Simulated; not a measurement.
Input file:

```yaml
crystal:
  periodic: [false, false, false]
  atoms:
    - {symbol: Ge, position_ang: [0.000002, -0.255333, 1.984498]}
    - {symbol: Si, position_ang: [0.000000, -0.506946, -0.239821]}
    - {symbol: Si, position_ang: [0.000002, -0.188402, -2.456787]}
    - {symbol: H, position_ang: [-0.000003, 0.950682, 0.712111]}
basis:
  gaussian: {orbitals: STO-3G}
total_charge: 1
magnetization: {spin_polarized: false, initial_magnetization: 2}
hamiltonian: {pseudopotentials: {relativity: scalar}}
correlation: {method: mp2, electrons: all}
accuracy: high
```

```sh
$ dft run in.yaml --threads 1 --pin off --events-out ev --progress --plain --max-ram 2393MiB
```

Log:

```
580 factors; integrals over basis functions are off by at most 1.4e-8 eV
mean field evaluation 1: about -71862.3151 eV, gradient 8.2e0 eV
mean field evaluation 2: about -71862.3536 eV, gradient 8.2e0 eV
mean field evaluation 4: about -71863.5784 eV, gradient 2.2e0 eV
mean field evaluation 8: about -71863.7531 eV, gradient 1.1e-1 eV
mean field evaluation 16: about -71858.5552 eV, gradient 3.3e0 eV
mean field evaluation 32: about -71861.3241 eV, gradient 1.2e-2 eV
mean field evaluation 64: about -71863.3063 eV, gradient 4.4e0 eV
mean field evaluation 96: about -71863.7058 eV, gradient 5.6e-1 eV
mean field evaluation 128: about -71861.4729 eV, gradient 6.1e0 eV
mean field -71863.75273990 eV, -2640.9442021902 hartree, gradient 4.6e-8 eV, S^2 2.000000; 14 other end points of the search recorded, 0 dependent functions left out
mean field evaluation 160: about -71863.7975 eV, gradient 1.1e-2 eV
mean field evaluation 192: about -71863.3582 eV, gradient 9.1e-1 eV
mean field evaluation 224: about -71861.8797 eV, gradient 1.5e-3 eV
reference -71863.75273990 eV, -2640.9442021902 hartree; 31, 29 occupied and 6, 8 virtual orbitals, 580 factors
second order -2.58766820 eV of doubles, -0.01978308 eV of singles
Total energy: -71866.36019118 eV, -2641.0400242573 hartree
Relativity: scalar
```

Ran on 1 thread of Arm Neoverse V2, shared host: 5.5 s wall, 0.21 GiB peak host memory.
